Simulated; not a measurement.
# BFH4O: reaction (ligand exchange), part 3 of 4

Wanted: the energy profile along the reaction (ligand exchange), from relaxed end points and a band of images. Meant to form: B1–O5, H7–F2; to break: B1–F2, H7–O5. The start is a guess near the saddle point, from which both ends are pulled out.

RKS LDA/def2-SVP. Earlier steps stand in the parts before.

## Step 7: The band, image by image

Images 0 and 6 are the ends. Energies count from image 0; the path length is the program's own measure over all atoms.

| image | path (Å) | energy (eV) | B1–O5 (Å) | H7–F2 (Å) | B1–F2 (Å) | H7–O5 (Å) | band force (eV/Å) |
| --- | --- | --- | --- | --- | --- | --- | --- |
| 0 | 0.000 | 0.0000 | 1.66 | 2.08 | 1.38 | 0.99 | - |
| 1 | 0.228 | 0.0062 | 1.66 | 1.95 | 1.39 | 0.99 | 0.010 |
| 2 | 0.456 | 0.0623 | 1.64 | 1.67 | 1.41 | 1.01 | 0.018 |
| 3 | 0.685 | 0.2529 | 1.57 | 1.39 | 1.49 | 1.08 | 0.027 |
| 4 | 0.914 | 0.5105 | 1.50 | 1.16 | 1.60 | 1.26 | 0.029 |
| 5* | 1.143 | 0.5779 | 1.44 | 1.02 | 1.77 | 1.49 | 0.021 |
| 6 | 1.282 | 0.5788 | 1.41 | 0.98 | 1.90 | 1.61 | - |

The star marks the climbing image.

image, energy (eV) and a bar:
```
        0      0.000 
        1      0.006 
        2      0.062 ###
        3      0.253 #############
        4      0.511 ##########################
        5      0.578 ##############################
        6      0.579 ##############################
```

How the highest energy settled:

```csv
iteration,highest image above image 0 (eV),largest band force (eV/Å)
1,2.1130,5.644
2,1.0492,2.005
3,0.6095,2.332
4,0.6190,1.027
5,0.5788,1.820
6,0.5788,0.343
7,0.5788,0.323
8,0.5788,0.215
9,0.5788,0.100
10,0.5788,0.057
11,0.5788,0.029
```

The band as a trajectory file:

```xyz
7
image=0 dE=0.0000
B     0.025   -0.067    0.077
F    -0.167    0.408    1.359
H     1.115    0.212   -0.415
H    -0.977   -0.031   -0.645
O     0.140   -1.692    0.409
H    -0.760   -2.057    0.272
H     0.265   -1.627    1.387
7
image=1 dE=0.0062
B     0.039   -0.076    0.077
F    -0.091    0.390    1.376
H     1.104    0.204   -0.464
H    -0.998   -0.023   -0.591
O     0.160   -1.694    0.438
H    -0.697   -2.103    0.193
H     0.126   -1.550    1.417
7
image=2 dE=0.0623
B     0.051   -0.113    0.060
F    -0.048    0.288    1.412
H     1.115    0.183   -0.466
H    -0.998    0.015   -0.571
O     0.152   -1.704    0.433
H    -0.692   -2.143    0.195
H     0.062   -1.380    1.383
7
image=3 dE=0.2529
B     0.045   -0.177    0.027
F    -0.049    0.176    1.466
H     1.103    0.197   -0.449
H    -1.012    0.021   -0.563
O     0.161   -1.697    0.414
H    -0.666   -2.168    0.179
H     0.060   -1.206    1.371
7
image=4 dE=0.5105
B     0.047   -0.252   -0.029
F    -0.035    0.093    1.535
H     1.104    0.194   -0.436
H    -1.016    0.041   -0.557
O     0.151   -1.700    0.353
H    -0.677   -2.175    0.144
H     0.068   -1.056    1.434
7
image=5 dE=0.5779
B     0.049   -0.325   -0.106
F    -0.029    0.069    1.615
H     1.107    0.183   -0.427
H    -1.019    0.051   -0.561
O     0.145   -1.711    0.265
H    -0.698   -2.181    0.119
H     0.086   -0.940    1.540
7
image=6 dE=0.5788
B     0.048   -0.360   -0.161
F    -0.032    0.073    1.686
H     1.109    0.172   -0.423
H    -1.022    0.050   -0.584
O     0.138   -1.715    0.213
H    -0.716   -2.178    0.111
H     0.117   -0.896    1.601
```

## Step 8: Frequencies at the highest image

The geometry is the highest inner image of the first converged band.

Contents of input.yaml:

```yaml
crystal:
  periodic: [false, false, false]
  atoms:
    - { symbol: B, position_ang: [0.049338, -0.324959, -0.105563] }
    - { symbol: F, position_ang: [-0.029341, 0.069057, 1.614779] }
    - { symbol: H, position_ang: [1.107102, 0.183018, -0.426622] }
    - { symbol: H, position_ang: [-1.019219, 0.051365, -0.561462] }
    - { symbol: O, position_ang: [0.145109, -1.710553, 0.264508] }
    - { symbol: H, position_ang: [-0.697575, -2.181292, 0.118592] }
    - { symbol: H, position_ang: [0.086386, -0.940237, 1.540369] }
basis:
  gaussian: { orbitals: def2-SVP }
hamiltonian:
  xc: lda
phonons: {}
```

Command:

```
$ dft run input.yaml --threads 1 --pin off --max-ram 2048MiB --backend cpu --events-out ev --progress --plain --runs-dir out
```

Log, shortened:

```text
Warning: RAYON_NUM_THREADS=1 ignored (pool sized by the plan → 1); use --threads N
[...]
Functional definition: SPW92
[...]
677 factors; their error is unknown
[...]
mean field -5461.10680554 eV, -200.6919734323 hartree, gradient 6.6e-5 eV, S^2 0.000000; 0 other end points of the search recorded, 0 dependent functions left out
[...]
reference -5461.10683153 eV, -200.6919743875 hartree; 13, 13 occupied and 49, 49 virtual orbitals, 677 factors
[...]
reference -5461.10678075 eV, -200.6919725213 hartree; 13, 13 occupied and 49, 49 virtual orbitals, 677 factors
[...]
677 factors; their error is unknown
mean field -5461.10678895 eV, -200.6919728227 hartree, gradient 8.7e-7 eV, S^2 0.000000; 0 other end points of the search recorded, 0 dependent functions left out
[...]
reference -5461.10681494 eV, -200.6919737779 hartree; 13, 13 occupied and 49, 49 virtual orbitals, 677 factors
```

## Step 9: More of the same log: vibrations at the highest image of the band

The log, continued, shortened:

```text
[...]
677 factors; their error is unknown
mean field -5461.10679031 eV, -200.6919728727 hartree, gradient 8.3e-7 eV, S^2 0.000000; 0 other end points of the search recorded, 0 dependent functions left out
[...]
reference -5461.10681630 eV, -200.6919738278 hartree; 13, 13 occupied and 49, 49 virtual orbitals, 677 factors
[...]
677 factors; their error is unknown
[...]
WARN: phonons: modes at or below zero, which the zero-point energy, F, S and C_V leave out: 1, the lowest at -176.83 cm⁻¹. A minimum has none, and a first-order saddle one
[...]
Atom 3 at    -1.019219     0.051365    -0.561462 Å, force    -0.001455    -0.000268    -0.000236 eV/Å
Atom 4 at     0.145109    -1.710553     0.264508 Å, force    -0.018817    -0.012738     0.014213 eV/Å
Atom 5 at    -0.697575    -2.181292     0.118592 Å, force     0.016611     0.006588    -0.000701 eV/Å
Atom 6 at     0.086386    -0.940237     1.540369 Å, force     0.001186    -0.018832    -0.013019 eV/Å
Dipole moment:    -0.285502    -0.409362     0.150704 e Å
Vibrations: -176.83 484.85 512.01 743.15 809.42 897.59 998.37 1040.77 1094.65 1121.70 1283.60 2497.68 2611.70 2660.19 3734.43 cm⁻¹, zero-point energy 1.270224 eV
```

It took 24 s on 1 thread of Arm Neoverse V1, shared host; peak memory 0.086 GiB.

Of 15 modes, 1 is imaginary by more than 30 cm⁻¹ (177i cm⁻¹).

## Step 10: Another band, settings changed

crystal.atoms is end A as relaxed above, and neb.final_atoms is end B, turned to lie on A. With 5 inner images the band has 7 in all. The start path is listed, through a guess of the saddle.

Contents of input.yaml:

```yaml
crystal:
  periodic: [false, false, false]
  atoms:
    - { symbol: B, position_ang: [0.025328, -0.066766, 0.077324] }
    - { symbol: F, position_ang: [-0.166742, 0.40842, 1.359479] }
    - { symbol: H, position_ang: [1.114765, 0.211508, -0.414826] }
    - { symbol: H, position_ang: [-0.976589, -0.030857, -0.644597] }
    - { symbol: O, position_ang: [0.139807, -1.691849, 0.408676] }
    - { symbol: H, position_ang: [-0.759718, -2.057496, 0.271911] }
    - { symbol: H, position_ang: [0.264949, -1.62656, 1.386634] }
basis:
  gaussian: { orbitals: def2-SVP }
hamiltonian:
  xc: lda
neb:
  order_check: false
  images: 5
  f_tol: 0.05
  max_iterations: 6
  final_atoms:
    - { symbol: B, position_ang: [0.04764889, -0.36004215, -0.16109735] }
    - { symbol: F, position_ang: [-0.0319948, 0.07348854, 1.68606933] }
    - { symbol: H, position_ang: [1.10942913, 0.17212756, -0.42261168] }
    - { symbol: H, position_ang: [-1.02223781, 0.04964055, -0.5835802] }
    - { symbol: O, position_ang: [0.13770461, -1.71548954, 0.21346919] }
    - { symbol: H, position_ang: [-0.71583257, -2.17771664, 0.11148287] }
    - { symbol: H, position_ang: [0.11708254, -0.89560832, 1.60086883] }
  initial_path:
    images:
      - { positions_ang: [[0.025328, -0.066766, 0.077324], [-0.166742, 0.40842, 1.359479], [1.114765, 0.211508, -0.414826], [-0.976589, -0.030857, -0.644597], [0.139807, -1.691849, 0.408676], [-0.759718, -2.057496, 0.271911], [0.264949, -1.62656, 1.386634]] }
      - { positions_ang: [[0.02129202, -0.04568805, 0.04995771], [-0.10813171, 0.27507621, 1.46137849], [1.09151831, 0.13229301, -0.47557666], [-0.98960635, -0.01704525, -0.63054394], [0.11135961, -1.66851879, 0.45448226], [-0.67342768, -2.10533525, 0.1588199], [0.18879582, -1.42438188, 1.42608323]] }
      - { positions_ang: [[0.01725603, -0.02461009, 0.02259142], [-0.04952143, 0.14173242, 1.56327798], [1.06827161, 0.05307802, -0.53632732], [-1.0026237, -0.0032335, -0.61649087], [0.08291222, -1.64518858, 0.50028853], [-0.58713737, -2.15317451, 0.0457288], [0.11264263, -1.22220376, 1.46553246]] }
      - { positions_ang: [[0.01322005, -0.00353214, -0.00477487], [0.00908886, 0.00838863, 1.66517747], [1.04502492, -0.02613697, -0.59707798], [-1.01564105, 0.01057825, -0.60243781], [0.05446483, -1.62185837, 0.54609479], [-0.50084705, -2.20101376, -0.0673623], [0.03648945, -1.02002565, 1.5049817]] }
      - { positions_ang: [[0.02469633, -0.12236881, -0.05688236], [-0.00460569, 0.0300886, 1.67214142], [1.06649299, 0.0399512, -0.53892255], [-1.01783997, 0.02359902, -0.59615194], [0.08221142, -1.65306876, 0.43521959], [-0.57250889, -2.19324805, -0.00774724], [0.06335381, -0.9785532, 1.53694407]] }
      - { positions_ang: [[0.03617261, -0.24120548, -0.10898985], [-0.01830024, 0.05178857, 1.67910537], [1.08796106, 0.10603938, -0.48076711], [-1.02003889, 0.03661978, -0.58986607], [0.10995802, -1.68427915, 0.32434439], [-0.64417073, -2.18548235, 0.05186781], [0.09021818, -0.93708076, 1.56890645]] }
      - { positions_ang: [[0.04764889, -0.36004215, -0.16109735], [-0.0319948, 0.07348854, 1.68606933], [1.10942913, 0.17212756, -0.42261168], [-1.02223781, 0.04964055, -0.5835802], [0.13770461, -1.71548954, 0.21346919], [-0.71583257, -2.17771664, 0.11148287], [0.11708254, -0.89560832, 1.60086883]] }
```

Command:

```
$ dft run input.yaml --threads 1 --pin off --max-ram 2048MiB --backend cpu --events-out ev --progress --plain --runs-dir out
```

Log:

```text
Warning: RAYON_NUM_THREADS=1 ignored (pool sized by the plan → 1); use --threads N
Engine: dft, aarch64-unknown-linux-gnu
Functional definition: SPW92
  exchange = slater_x
  correlation = pw_c
677 factors; their error is unknown
mean field evaluation 1: about -5457.5156 eV, gradient 4.6e1 eV
mean field evaluation 2: about -5451.4698 eV, gradient 7.7e1 eV
mean field evaluation 4: about -5461.6995 eV, gradient 2.1e0 eV
mean field evaluation 8: about -5461.6847 eV, gradient 7.9e-2 eV
mean field -5461.68474605 eV, -200.7132123543 hartree, gradient 4.0e-5 eV, S^2 0.000000; 0 other end points of the search recorded, 0 dependent functions left out
[... 4 lines left out ...]
mean field -5461.10591517 eV, -200.6919407118 hartree, gradient 6.5e-5 eV, S^2 0.000000; 0 other end points of the search recorded, 0 dependent functions left out
[... 2 lines left out ...]
NEB end point (image 0): max|allowed force component| = 2.417e-2 eV/Å (the criterion of neb.relax_end_points is 1.000e-2)
NEB end point (image 6): max|allowed force component| = 6.868e-3 eV/Å (the criterion of neb.relax_end_points is 1.000e-2)
[... 2 lines left out ...]
mean field -5461.40560381 eV, -200.7029540663 hartree, gradient 3.2e-5 eV, S^2 0.000000; 0 other end points of the search recorded, 0 dependent functions left out
[... 3 lines left out ...]
mean field -5460.72310743 eV, -200.6778727871 hartree, gradient 6.0e-5 eV, S^2 0.000000; 0 other end points of the search recorded, 0 dependent functions left out
[... 4 lines left out ...]
mean field -5459.57176846 eV, -200.6355618604 hartree, gradient 3.7e-5 eV, S^2 0.000000; 0 other end points of the search recorded, 0 dependent functions left out
[... 3 lines left out ...]
mean field -5460.40003642 eV, -200.6660001465 hartree, gradient 2.6e-5 eV, S^2 0.000000; 0 other end points of the search recorded, 0 dependent functions left out
[... 4 lines left out ...]
mean field -5460.87829539 eV, -200.6835758393 hartree, gradient 7.4e-5 eV, S^2 0.000000; 0 other end points of the search recorded, 0 dependent functions left out
[... from here on, the SCF cycles and remarks between the steps are left out, and one step in 2 is shown ...]
NEB iter   1: max|band force component| = 5.644e0 eV/Å  barrier→ = 2.1130 eV  barrier← = 1.5341 eV  Δτ_max = 0.1846 Å  (162 SCF iters)
NEB iter   2: max|band force component| = 2.005e0 eV/Å  barrier→ = 1.0492 eV  barrier← = 0.4703 eV  Δτ_max = 0.1859 Å  (146 SCF iters)
NEB iter   4: max|band force component| = 1.027e0 eV/Å  barrier→ = 0.6190 eV  barrier← = 0.0401 eV  Δτ_max = 0.1912 Å  (129 SCF iters)
NEB iter   6: max|band force component| = 3.428e-1 eV/Å  barrier→ = 0.5715 eV  barrier← = -0.0073 eV  CI = image 5  Δτ_max = 0.0505 Å  (132 SCF iters)
[...]
this run last wrote the band of iteration 6 to <dir>
Error: NEB band did not converge after 6 iterations: max|band force component| = 3.43e-1 eV/Å (threshold 5.0e-2); raise `neb.max_iterations` in a new run, which can start from the last band evaluated (`neb.initial_path`, with `crystal.atoms` and `neb.final_atoms` set to its first and last images), add images, or start from endpoints closer to local minima. Where this run's directory can be resumed (`checkpoint.write`), a resume goes on for up to `neb.max_iterations` more; to start a new run from the last band, take its images' positions from the `neb_iteration` event of iteration 6 (`data.images[].positions_ang`), in the event stream of the run that computed that iteration (not this run's, if it was resumed behind it). With `checkpoint.write`, `steps/00-neb/state/checkpoint.json` in the run directory holds the last saved band, under `neb.evaluated.images[].positions_ang` (a band under a hybrid functional on support functions is neither saved nor resumed: `neb.initial_path` says where its path is): check the last entry of `neb.iterations` there, which is earlier than 6 if that iteration was not saved or its write failed. If the band's step has no `state` directory and holds `state.next`, a write was cut short, and the file is under `state.next` instead (behind a loss of power it can be under `state.prev`)
this run wrote the band of iteration 6 to <dir> as well, whether or not its events were kept: a new run's `neb.initial_path` can list its `images[].positions_ang`
a run's events are kept only if it was started with --events-out <file>, and are in that file
```

Wall time 24 s (1 thread of Arm Neoverse V1, shared host); peak memory 0.09 GiB.

## Step 11: What the band shows

The run ended unconverged after 6 band iterations. The table shows its last band, which is no minimum-energy path. Images 0 and 6 are the ends. Energies count from image 0; the path length is the program's own measure over all atoms.

| image | path (Å) | energy (eV) | B1–O5 (Å) | H7–F2 (Å) | B1–F2 (Å) | H7–O5 (Å) | band force (eV/Å) |
| --- | --- | --- | --- | --- | --- | --- | --- |
| 0 | 0.000 | 0.0000 | 1.66 | 2.08 | 1.38 | 0.99 | - |
| 1 | 0.228 | 0.0065 | 1.66 | 1.97 | 1.39 | 0.99 | 0.137 |
| 2 | 0.456 | 0.0403 | 1.64 | 1.78 | 1.39 | 1.00 | 0.343 |
| 3 | 0.684 | 0.1628 | 1.59 | 1.50 | 1.46 | 1.05 | 0.288 |
| 4 | 0.912 | 0.4331 | 1.53 | 1.26 | 1.56 | 1.18 | 0.218 |
| 5* | 1.140 | 0.5715 | 1.46 | 1.07 | 1.70 | 1.40 | 0.243 |
| 6 | 1.369 | 0.5788 | 1.41 | 0.98 | 1.90 | 1.61 | - |

The star marks the climbing image.

image, energy (eV) and a bar:
```
        0      0.000 
        1      0.006 
        2      0.040 ##
        3      0.163 ########
        4      0.433 ######################
        5      0.572 ##############################
        6      0.579 ##############################
```

## Step 12: Another band, settings changed

crystal.atoms is end A as relaxed above, and neb.final_atoms is end B, turned to lie on A. With 5 inner images the band has 7 in all. The start path is listed, through a guess of the saddle.

input.yaml: that of step 10 with these lines changed.

```diff
@@ -18,3 +18,5 @@
   f_tol: 0.05
-  max_iterations: 6
+  max_iterations: 60
+  max_displacement: 0.5
+  optimiser: lbfgs
   final_atoms:
```

Command:

```
$ dft run input.yaml --threads 1 --pin off --max-ram 2048MiB --backend cpu --events-out ev --progress --plain --runs-dir out
```

Log, shortened:

```text
Warning: RAYON_NUM_THREADS=1 ignored (pool sized by the plan → 1); use --threads N
[...]
Functional definition: SPW92
[...]
677 factors; their error is unknown
[...]
mean field -5461.68474605 eV, -200.7132123543 hartree, gradient 4.0e-5 eV, S^2 0.000000; 0 other end points of the search recorded, 0 dependent functions left out
[...]
reference -5461.68477374 eV, -200.7132133720 hartree; 13, 13 occupied and 49, 49 virtual orbitals, 677 factors
677 factors; their error is unknown
[...]
NEB iter  13: max|band force component| = 1.745e-1 eV/Å  barrier→ = 0.5734 eV  barrier← = -0.0054 eV  CI = image 5  Δτ_max = 0.0155 Å  (119 SCF iters)
[...]
NEB iter  17: max|band force component| = 1.172e-1 eV/Å  barrier→ = 0.5736 eV  barrier← = -0.0053 eV  CI = image 5  Δτ_max = 0.0070 Å  (112 SCF iters)
NEB iter  18: max|band force component| = 1.508e-1 eV/Å  barrier→ = 0.5739 eV  barrier← = -0.0049 eV  CI = image 5  Δτ_max = 0.0034 Å  (140 SCF iters)
```

## Step 13: The log goes on: band between the two ends

Output, continued, shortened:

```text
NEB iter  19: max|band force component| = 1.449e-1 eV/Å  barrier→ = 0.5740 eV  barrier← = -0.0048 eV  CI = image 5  Δτ_max = 0.0035 Å  (111 SCF iters)
[...]
NEB iter  28: max|band force component| = 1.563e-1 eV/Å  barrier→ = 0.5752 eV  barrier← = -0.0036 eV  CI = image 5  Δτ_max = 0.0023 Å  (100 SCF iters)
[...]
Atom 3 at    -1.019052     0.049510    -0.562346 Å, force     0.001943     0.002122     0.008097 eV/Å
Atom 4 at     0.143432    -1.709983     0.273299 Å, force     0.014688     0.011335     0.017463 eV/Å
Atom 5 at    -0.696019    -2.182116     0.117729 Å, force    -0.010221    -0.005531     0.004919 eV/Å
Atom 6 at     0.084822    -0.943538     1.535840 Å, force    -0.008860    -0.013520    -0.021524 eV/Å
Dipole moment:    -0.285787    -0.410255     0.150062 e Å
this run last wrote the band of iteration 57 to <dir>
```

Wall time 3.4 min (1 thread of Arm Neoverse V1, shared host); peak memory 0.1 GiB.

## Step 14: The band, image by image

The 5 inner images lie between the fixed ends 0 and 6. Energy is taken from image 0, and the path length is the program's own coordinate along the band.

| image | path (Å) | energy (eV) | B1–O5 (Å) | H7–F2 (Å) | B1–F2 (Å) | H7–O5 (Å) | band force (eV/Å) |
| --- | --- | --- | --- | --- | --- | --- | --- |
| 0 | 0.000 | 0.0000 | 1.66 | 2.08 | 1.38 | 0.99 | - |
| 1 | 0.223 | 0.0053 | 1.66 | 1.97 | 1.38 | 0.99 | 0.015 |
| 2 | 0.443 | 0.0468 | 1.64 | 1.72 | 1.41 | 1.00 | 0.048 |
| 3 | 0.671 | 0.2065 | 1.58 | 1.44 | 1.47 | 1.06 | 0.041 |
| 4 | 0.909 | 0.4853 | 1.51 | 1.19 | 1.59 | 1.23 | 0.029 |
| 5* | 1.156 | 0.5774 | 1.44 | 1.02 | 1.76 | 1.48 | 0.020 |
| 6 | 1.308 | 0.5788 | 1.41 | 0.98 | 1.90 | 1.61 | - |

The star marks the climbing image.

image, energy (eV) and a bar:
```
        0      0.000 
        1      0.005 
        2      0.047 ##
        3      0.207 ###########
        4      0.485 #########################
        5      0.577 ##############################
        6      0.579 ##############################
```

## Step 15: Dynamics from the top

It starts at the highest inner image of the first converged band: 200 steps of 0.5 fs at constant energy, with velocities drawn for 300 K.

Contents of input.yaml:

```yaml
crystal:
  periodic: [false, false, false]
  atoms:
    - { symbol: B, position_ang: [0.049338, -0.324959, -0.105563] }
    - { symbol: F, position_ang: [-0.029341, 0.069057, 1.614779] }
    - { symbol: H, position_ang: [1.107102, 0.183018, -0.426622] }
    - { symbol: H, position_ang: [-1.019219, 0.051365, -0.561462] }
    - { symbol: O, position_ang: [0.145109, -1.710553, 0.264508] }
    - { symbol: H, position_ang: [-0.697575, -2.181292, 0.118592] }
    - { symbol: H, position_ang: [0.086386, -0.940237, 1.540369] }
basis:
  gaussian: { orbitals: def2-SVP }
hamiltonian:
  xc: lda
md:
  timestep: 0.5
  n_steps: 200
  ensemble: nve
  temperature: 300.0
  initial_velocities: maxwell_boltzmann
  seed: 6168
```

Command:

```
$ dft run input.yaml --threads 1 --pin off --max-ram 2048MiB --backend cpu --events-out ev --progress --plain --runs-dir out
```

Log, shortened:

```text
Warning: RAYON_NUM_THREADS=1 ignored (pool sized by the plan → 1); use --threads N
[...]
Functional definition: SPW92
[...]
677 factors; their error is unknown
[...]
mean field -5461.10680554 eV, -200.6919734323 hartree, gradient 6.6e-5 eV, S^2 0.000000; 0 other end points of the search recorded, 0 dependent functions left out
[...]
reference -5461.10683153 eV, -200.6919743875 hartree; 13, 13 occupied and 49, 49 virtual orbitals, 677 factors
[...]
md step    96: t =    48.00 fs  T =   252.3 K  F+E_penalty+E_count = -5461.07548303 eV  E_kin = 0.163072 eV  conserved = -5460.91241101 eV  (28 SCF iters)
md step    97: t =    48.50 fs  T =   246.3 K  F+E_penalty+E_count = -5461.07162713 eV  E_kin = 0.159213 eV  conserved = -5460.91241415 eV  (28 SCF iters)
md step    98: t =    49.00 fs  T =   229.3 K  F+E_penalty+E_count = -5461.06049044 eV  E_kin = 0.148220 eV  conserved = -5460.91227045 eV  (28 SCF iters)
```

## Step 16: More of the same log: dynamics from the highest image of the converged band

Output, continued, shortened:

```text
md step    99: t =    49.50 fs  T =   204.8 K  F+E_penalty+E_count = -5461.04437685 eV  E_kin = 0.132360 eV  conserved = -5460.91201637 eV  (27 SCF iters)
[...]
md step   124: t =    62.00 fs  T =   325.6 K  F+E_penalty+E_count = -5461.12265907 eV  E_kin = 0.210447 eV  conserved = -5460.91221171 eV  (28 SCF iters)
[...]
Atom 3 at    -1.023804    -0.224742    -0.484619 Å, force     0.153371     0.520680     0.417279 eV/Å
Atom 4 at     0.159123    -1.994506     0.195960 Å, force     0.490806     0.648792     0.128084 eV/Å
Atom 5 at    -0.693013    -2.332510    -0.103250 Å, force    -0.754319     0.106209    -0.850922 eV/Å
Atom 6 at     0.099643    -2.285564     1.113879 Å, force     0.549148     0.024808     1.155860 eV/Å
Dipole moment:    -0.242415    -0.846930     0.051586 e Å
```

Run time: 2.6 min. Hardware: 1 thread of Arm Neoverse V1, shared host; peak memory 0.096 GiB.

[end of part 3 of 4]
